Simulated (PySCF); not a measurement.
CF4, charge -1, doublet, at the geometry of the source list (a state made from the parent by changing its charge; the spin is typed, not shown lowest) (in this run its highest filled SCF level lies above zero, so its values depend strongly on the basis, on diffuse functions most of all); CCSD/STO-3G (PySCF).

Starting point, a job that works:

PySCF was given this input:
```python
from pyscf import gto, scf, cc

mol = gto.Mole()
mol.atom = '''
    F    -0.03650000   -1.03070000   -0.81450000
    C     0.00000000    0.00000000   -0.00000000
    F    -0.13860000    1.10930000   -0.69080000
    F    -0.97710000   -0.09710000    0.87340000
    F     1.15220000    0.01840000    0.63180000
'''
mol.basis = 'sto-3g'
mol.charge = -1
mol.spin = 1
mol.verbose = 4
mol.build()

mf = scf.UHF(mol)
mf.kernel()

mycc = cc.CCSD(mf)
mycc.kernel()
print('E(CCSD) = %.10f' % mycc.e_tot)
mf.analyze()
```

It converges to -429.04997 Eh.

Edit:
```diff
 mol.spin = 1
+mol.max_memory = 4
 mol.build()
```

Task: Predict the outcome of the edited job.

Result: max_memory was typed in GB, but PySCF reads MB. The program accepts it and gives the same energy as the correct input, -429.04997 Eh, so here the slip does no harm.

Edit:
```diff
-mf = scf.UHF(mol)
+mf = scf.RHF(mol)
 mf.kernel()
```

Task: What does the program do after this edit?

Result: A restricted method was typed for an open shell. The run ends without an error and gives nearly the same energy, 62.6 µEh from the correct input's -429.04997 Eh.

Edit:
```diff
 mf = scf.UHF(mol)
+mf.max_cycles = 200
+mf.conv_tol = 1e-2
 mf.kernel()
```

Task: Predict the outcome of the edited job.

Result: mf.max_cycles is no attribute (max_cycle is), and conv_tol is loose. The run ends without an error and gives nearly the same energy, 75.5 µEh from the correct input's -429.04997 Eh.

Edit:
```diff
 '''
-mol.basis = 'sto-3g'
+mol.basis = 'sto-33g'
 mol.charge = -1
```

Task: What happens when this is run?

Result: The basis name is misspelt as sto-33g. The program stops before any SCF cycle: `pyscf.lib.exceptions.BasisNotFoundError: sto-33g`.
